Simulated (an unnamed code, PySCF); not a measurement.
Molecule: CS2 (charge 0, triplet). SMILES of the parent species: S=C=S
Structure (B3LYP-D3(BJ)/def2-TZVP (unnamed code) minimum search):
```xyz
3

S     -1.4436     0.1596    -0.0522
C     -0.0196    -0.5175     0.3408
S      1.4510     0.0345    -0.0756
```
Charge 0, spin multiplicity 3.

Dipole moments at this geometry, in debye (magnitudes).

```json
[
 {"level": "BP86/def2-TZVPD", "program": "PySCF", "dipole (D)": "0.44"},
 {"level": "TPSS/def2-TZVPD", "program": "PySCF", "dipole (D)": "0.41"},
 {"level": "M06-L/def2-TZVPD", "program": "PySCF", "dipole (D)": "0.42"},
 {"level": "r2SCAN/def2-TZVPD", "program": "PySCF", "dipole (D)": "0.42"},
 {"level": "B97M-V/def2-TZVPD", "program": "unnamed code", "dipole (D)": "0.40"},
 {"level": "B3LYP/def2-TZVPD", "program": "unnamed code", "dipole (D)": "0.46"},
 {"level": "TPSSh/def2-TZVPD", "program": "PySCF", "dipole (D)": "0.42"},
 {"level": "r2SCAN0/def2-TZVPD", "program": "unnamed code", "dipole (D)": "0.46"},
 {"level": "CAM-B3LYP/def2-TZVPD", "program": "unnamed code", "dipole (D)": "0.51"},
 {"level": "LC-wPBE/def2-TZVPD", "program": "unnamed code", "dipole (D)": "0.56"},
 {"level": "wB97M-V/def2-TZVPD", "program": "unnamed code", "dipole (D)": "0.54"},
 {"level": "wB97X-V/def2-TZVPD", "program": "unnamed code", "dipole (D)": "0.52"},
 {"level": "CCSD(T)/aug-cc-pV(D+d)Z", "program": "unnamed code", "dipole (D)": "0.49"}
]
```
